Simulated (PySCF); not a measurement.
1,5-naphthyridine radical anion, C8H6N2 (charge -1 and doublet state).
Structure used (PBE0-D3(BJ)/def2-SVP), in Å, numbered top down from 1:
```
atom  x, y, z in Å
C1     2.4719    0.0208   -0.3572
C2     2.1298    1.1254    0.4100
N3     0.8796    1.4276    0.7914
C4    -0.1175    0.5950    0.4008
C5    -1.4555    0.8591    0.7720
C6    -2.4735   -0.0187    0.3543
C7    -2.1317   -1.1232   -0.4131
N8    -0.8815   -1.4253   -0.7946
C9     0.1154   -0.5926   -0.4037
C10    1.4534   -0.8567   -0.7744
H11    3.5176   -0.1581   -0.6287
H12    2.9159    1.8196    0.7435
H13   -1.6547    1.7467    1.3779
H14   -3.5192    0.1600    0.6259
H15   -2.9179   -1.8172   -0.7468
H16    1.6526   -1.7445   -1.3801
```

Identity: 1,5-naphthyridine radical anion (`c1cnc2cccnc2c1`) [SMILES of the parent framework; charge -1 and doublet state].

Method used: PySCF, UKS B3LYP, IGLO-III on C N, pcH-1 on H, non-relativistic, mean-field spin-orbit, GIAO. Whether the extra electron is bound in the gas phase wasn't checked; a finite basis holds it in any case. Stability of the SCF solution: not tested. No frequencies were computed at this geometry's level, so the symmetric structure isn't shown to be a minimum.

Principal values of hyperfine tensors in MHz (contact and dipolar terms together), for some of the nuclei:

```
atom  isotope      A1      A2      A3  alike by the symmetry of this geometry
  C5      13C   -1.98   -1.45   63.51                                     C10
 H13       1H  -28.88  -19.27   -8.06                                     H16
  C9      13C  -25.12  -13.21  -10.97                                      C4
 H15       1H  -11.76   -8.87   -2.48                                     H12
  C6      13C  -11.14   -9.97    3.30                                      C1
 H14       1H   -7.94   -6.16   -0.53                                     H11
  C7      13C   -9.21   -7.72   11.50                                      C2
```

Problem. Give the isotropic coupling of each nucleus in MHz and in mT (g = 2.0032), and the anisotropic part.

Solution. a_iso is a third of the trace, T = A − a_iso, and a(mT) = a(MHz)/(g × 13.996).

| atom | a_iso (MHz) | a_iso (mT) | T1 | T2 | T3 |
| --- | --- | --- | --- | --- | --- |
| C5 | 20.03 | 0.714 | -22.01 | -21.48 | 43.49 |
| H13 | -18.74 | -0.668 | -10.14 | -0.54 | 10.68 |
| C9 | -16.43 | -0.586 | -8.69 | 3.23 | 5.46 |
| H15 | -7.70 | -0.275 | -4.05 | -1.17 | 5.23 |
| C6 | -5.93 | -0.212 | -5.20 | -4.03 | 9.23 |
| H14 | -4.88 | -0.174 | -3.06 | -1.28 | 4.35 |
| C7 | -1.81 | -0.065 | -7.40 | -5.91 | 13.31 |

Problem. What spin density at the nucleus of H13 lies behind its contact coupling (g_N = 5.58569)?

Solution. a_FC = 800.24 MHz bohr³ × g_N × ρ(0)/(2S). With a_FC = -18.74 MHz and 2S = 1, ρ(0) = -0.004192 bohr⁻³. In magnitude that is 1.3 % of the 1/π = 0.318 of a free hydrogen atom.

Problem. N8 (14N, g_N = 0.40376) isn't in the table. Its spin density at the nucleus is 0.02562 bohr⁻³. What is its contact coupling?

Solution. By the same relation, a_FC = 8.28 MHz. Its full tensor has the principal values -0.81, -0.74, 26.38 MHz.

Problem. Which nucleus of the table has the largest anisotropic coupling, and what is its form?

Solution. C5: -22.0, -21.5, 43.5 MHz, axial, in the ratio −1:−1:+2.

Problem. In a single crystal, with the field along each principal axis of the tensor of C9 in turn, what first-order splitting does this nucleus give (isotropic g, quadrupole terms neglected)?

Solution. 2 lines (I = 1/2), spaced by |A_i|/(g × 13.996): 0.90, 0.47, 0.39 mT along the axes of A1, A2 and A3.

Cost: the PySCF run behind this (16 atoms in its input) took 2.5 min on one thread (processor not recorded).
